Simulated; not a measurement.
# C2 (SMILES [C]#[C]): levels of theory compared

We compute a comparison of 6 runs (PBE0/6-31G, SVWN5/6-31G, UB3LYP/6-31G, UPBE/6-31G, MP2/3-21G, UMP2/6-31G) of C2. 

The calculation is run with an electronic-structure code.

64 further runs of the same task are left out: 24 that didn't finish, 40 set aside as unsound or not needed.

## 1. Starting point

C2: 2 atoms, total charge 0, spin state singlet. SMILES: `[C]#[C]`. The C2–C1 distance was set to 3.115 Å, away from the relaxed value.

## 2. A single-point energy at PBE0/6-31G (run 1)

Contents of job.yaml:

```yaml
crystal:
  periodic: [false, false, false]
  atoms:
    - {symbol: C, position_ang: [0.000000, -0.000000, -1.911940]}
    - {symbol: C, position_ang: [-0.000000, 0.000000, 1.203460]}
basis:
  gaussian:
    orbitals: 6-31G
hamiltonian:
  xc: pbe0
accuracy: high
```

Run with:

```
dft run job.yaml --threads 1 --pin off --max-ram 3480MiB --events-out events.jsonl --progress --plain --runs-dir runs
```

Standard output:

```text
Warning: RAYON_NUM_THREADS=1 ignored (pool sized by the plan → 1); use --threads N
Functional definition: PBE0
  name "PBE0"
  parameter a = 0.25
  parameter kappa = 0.804
  parameter beta = 0.06672455060314922
  exchange = (1 - a)*pbe_x(kappa = kappa, mu = beta*pi^2/3) + a*exact_x
  correlation = pbe_c(beta = beta)
411 factors; integrals over basis functions are off by at most 3.2e-9 eV
mean field evaluation 1: about -2053.2937 eV, gradient 2.6e0 eV
mean field evaluation 2: about -2053.3155 eV, gradient 1.1e0 eV
mean field evaluation 4: about -2053.3185 eV, gradient 6.5e-2 eV
mean field evaluation 8: about -2053.3185 eV, gradient 3.5e-5 eV
mean field evaluation 16: about -2053.3185 eV, gradient 5.0e-8 eV
mean field evaluation 32: about -2053.3291 eV, gradient 5.4e-9 eV
mean field evaluation 64: about -2053.3273 eV, gradient 2.9e-2 eV
mean field -2053.32910991 eV, -75.4584529927 hartree, gradient 2.3e-8 eV, S^2 0.000000; 7 other end points of the search recorded, 0 dependent functions left out
reference -2053.32911120 eV, -75.4584530402 hartree; 6, 6 occupied and 12, 12 virtual orbitals, 411 factors
Total energy: -2053.32911120 eV, -75.4584530402 hartree
```

Run time: 1.4 s. Hardware: 1 thread of Arm Neoverse V1, shared host.

## 3. The energy at SVWN5/6-31G (run 2)

Contents of run.yaml:

```yaml
basis:
  gaussian:
    orbitals: 6-31G
crystal:
  periodic: [false, false, false]
  atoms:
    - {symbol: C, position_ang: [0.000000, -0.000000, -1.911940]}
    - {symbol: C, position_ang: [-0.000000, 0.000000, 1.203460]}
hamiltonian:
  xc: {name: SVWN5}
accuracy: high
```

Run with:

```
dft run run.yaml --threads 1 --pin off --max-ram 3480MiB --events-out events.jsonl --progress --plain --runs-dir runs
```

Standard output:

```text
Warning: RAYON_NUM_THREADS=1 ignored (pool sized by the plan → 1); use --threads N
Functional definition: SVWN5
  name "SVWN5"
  exchange = slater_x
  correlation = vwn5_c
411 factors; integrals over basis functions are off by at most 3.2e-9 eV
mean field evaluation 1: about -2036.7814 eV, gradient 5.1e0 eV
mean field evaluation 2: about -2036.8487 eV, gradient 2.9e0 eV
mean field evaluation 4: about -2036.8759 eV, gradient 4.3e-1 eV
mean field evaluation 8: about -2033.9270 eV, gradient 4.1e0 eV
mean field evaluation 16: about -2033.9452 eV, gradient 3.6e0 eV
mean field evaluation 32: about -2036.2884 eV, gradient 4.1e-3 eV
mean field evaluation 64: about -2033.9687 eV, gradient 2.6e0 eV
mean field -2036.87431503 eV, -74.8537504345 hartree, gradient 8.9e-8 eV, S^2 0.000000; 10 other end points of the search recorded, 0 dependent functions left out
reference -2036.87431663 eV, -74.8537504933 hartree; 6, 6 occupied and 12, 12 virtual orbitals, 411 factors
Total energy: -2036.87431663 eV, -74.8537504933 hartree
```

Wall time 0.72 s (1 thread of Arm Neoverse V1, shared host).

## 4. The energy at UB3LYP/6-31G (run 3)

Contents of input.yaml:

```yaml
crystal:
  periodic: [false, false, false]
  atoms:
    - {symbol: C, position_ang: [0.000000, -0.000000, -1.911940]}
    - {symbol: C, position_ang: [-0.000000, 0.000000, 1.203460]}
basis:
  gaussian: {orbitals: 6-31G}
accuracy: high
magnetization: {spin_polarized: true, initial_magnetization: 0}
hamiltonian: {xc: {name: B3LYP}}
```

Run with:

```
dft run input.yaml --threads 1 --pin off --max-ram 3480MiB --events-out events.jsonl --progress --plain --runs-dir runs
```

Standard output, shortened:

```text
Warning: RAYON_NUM_THREADS=1 ignored (pool sized by the plan → 1); use --threads N
Functional definition: B3LYP
  name "B3LYP"
[...]
411 factors; integrals over basis functions are off by at most 3.2e-9 eV
[...]
mean field -2059.69377502 eV, -75.6923501214 hartree, gradient 1.2e-8 eV, S^2 1.951822; 26 other end points of the search recorded, 0 dependent functions left out
reference -2059.69380037 eV, -75.6923510529 hartree; 6, 6 occupied and 12, 12 virtual orbitals, 411 factors
Total energy: -2059.69380037 eV, -75.6923510529 hartree
```

It took 16 s on 1 thread of Arm Neoverse V1, shared host.

Runs 4 to 5 aren't shown in full; the table further down has their settings and results.

## 5. A single-point energy at UMP2/6-31G (run 6)

input.yaml: that of step 4 with these lines changed.

```diff
@@ -7,4 +7,4 @@
   gaussian: {orbitals: 6-31G}
+magnetization: {spin_polarized: true, initial_magnetization: 0}
+correlation: {method: mp2, frozen_orbitals: {C: 1}}
 accuracy: high
-magnetization: {spin_polarized: true, initial_magnetization: 0}
-hamiltonian: {xc: {name: B3LYP}}
```

Run with:

```
dft run input.yaml --threads 1 --pin off --max-ram 3480MiB --events-out events.jsonl --progress --plain --runs-dir runs
```

Standard output, shortened:

```text
Warning: RAYON_NUM_THREADS=1 ignored (pool sized by the plan → 1); use --threads N
Functional definition: HF
  name "HF"
[...]
411 factors; integrals over basis functions are off by at most 3.2e-9 eV
[...]
mean field -2050.55238091 eV, -75.3564100840 hartree, gradient 7.1e-9 eV, S^2 2.003998; 29 other end points of the search recorded, 0 dependent functions left out
2 core orbitals not correlated: weight in the atoms' cores, before any rotation towards them, 1.000 or more for the frozen orbitals, at most 0.000 for the correlated occupied ones
reference -2050.55238091 eV, -75.3564100840 hartree; 4, 4 occupied and 12, 12 virtual orbitals, 411 factors
second order -1.29348898 eV of doubles, -0.00000000 eV of singles
Total energy: -2051.84586989 eV, -75.4039449272 hartree
```

It took 0.82 s on 1 thread of Arm Neoverse V1, shared host.

## 6. Overview of the runs

```csv
run,level,frozen core orbitals,energy (Eh),wall time
1,PBE0/6-31G,–,-75.458453,1.4 s
2,SVWN5/6-31G,–,-74.853750,0.72 s
3,UB3LYP/6-31G,–,-75.692351,16 s
4,UPBE/6-31G,–,-75.569384,11 s
5,MP2/3-21G,2,-74.865886,0.38 s
6,UMP2/6-31G,2,-75.403945,0.82 s
```

## 7. Summary of results

| quantity | value |
| --- | --- |
| run 6: total energy | -75.40394 Eh |
| run 6: correlation energy (2 core orbitals frozen) | -47.5 mEh |
| run 6: ⟨S²⟩ of the reference determinant | 2.004 |

**Reading.** Totals of different functionals can't be ranked against each other. In run 5 the log says that unrestricted orbitals would lower the reference, so the values rest on an unstable closed-shell determinant (other closed-shell runs at this shape may share the fault). In runs 1, 2, 5 a closed-shell determinant meets a far-stretched bond, which it describes badly. Spin contamination of the reference: run 6 ⟨S²⟩ = 2.00, run 3 ⟨S²⟩ = 1.95, run 4 ⟨S²⟩ = 1.93. Where it is this large, the reference is a mixture of spin states, and values that rest on it are in doubt. All runs together took 31 s, the longest 16 s.
